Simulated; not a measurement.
This script makes vertical energies of changing the electron count of C3H4F2, SMILES F/C=C/CF with the Python package of the program (0.2.0).

`ip_c3h4f2.py`
```python
# -*- coding: utf-8 -*-
'''Vertical ionisation energy and electron affinity of C3H4F2.'''

import dft
from ase import Atoms


def total_energy(molecule, charge=0, unpaired=0):
    calc = (
        molecule.calculation()
        .basis(gaussian='def2-SVPD')
        .functional('r2scan0')
    )
    if charge:
        calc = calc.charge(charge)
    if unpaired:
        calc = calc.spin('collinear', total=unpaired)
    return calc.run().report['free_energy_ev']

atoms = Atoms(['F', 'C', 'C', 'C', 'F', 'H', 'H', 'H', 'H'], positions=[
    (2.5535, 0.1195, -0.1451),
    (1.2561, 0.4602, -0.0463),
    (0.2959, -0.4644, -0.0468),
    (-1.1583, -0.1591, 0.0593),
    (-1.3824, 1.1796, 0.1565),
    (1.1302, 1.5317, 0.0284),
    (0.5781, -1.5089, -0.129),
    (-1.6895, -0.5238, -0.8244),
    (-1.5836, -0.6348, 0.9474),
])
system = dft.Crystal.molecule_from_ase(atoms)

# delta-SCF style differences, no relaxation
parent = total_energy(system, 0, 0)
cation = total_energy(system, 1, 1)
print(f'E(N)   = {parent:.5f} eV')
print(f'E(N-1) = {cation:.5f} eV  (1 unpaired)')
print(f'vertical ionisation energy {cation - parent:.3f} eV')
anion = total_energy(system, -1, 1)
print(f'E(N+1) = {anion:.5f} eV  (1 unpaired)')
print(f'vertical electron affinity {parent - anion:.3f} eV' + ('' if anion < parent else ' (unbound in this basis)'))
print(f'fundamental gap IP - EA = {cation + anion - 2 * parent:.3f} eV')
```

What does it cost to change the electron count at this fixed geometry?

At this unrelaxed geometry removing an electron costs 9.96 eV and an added one is unbound in this basis (by 1.98 eV).

What the script printed:

`python ip_c3h4f2.py` gives:
```text
E(N)   = -8597.51770 eV
E(N-1) = -8587.55378 eV  (1 unpaired)
vertical ionisation energy 9.964 eV
E(N+1) = -8595.53369 eV  (1 unpaired)
vertical electron affinity -1.984 eV (unbound in this basis)
fundamental gap IP - EA = 11.948 eV
```

Total energies depend on the basis set; only differences at equal settings carry meaning. The geometry is a force-field or estimated start, not a minimum of this method, and the basis set is short of its limit. All parts are taken at fixed geometry, without zero-point energy. At an unrelaxed start these energies can be a whole eV from those at the minimum, and a small affinity can change sign. A negative electron affinity means that the anion is unbound here; its size hangs on the basis and tends to about zero as the basis grows, and so does its part in any gap built on it. Hardware and time: 46 s on 1 thread of AMD EPYC 9R45 96-Core Processor (Zen 5), with other jobs on the host, peak memory 0.61 GiB.
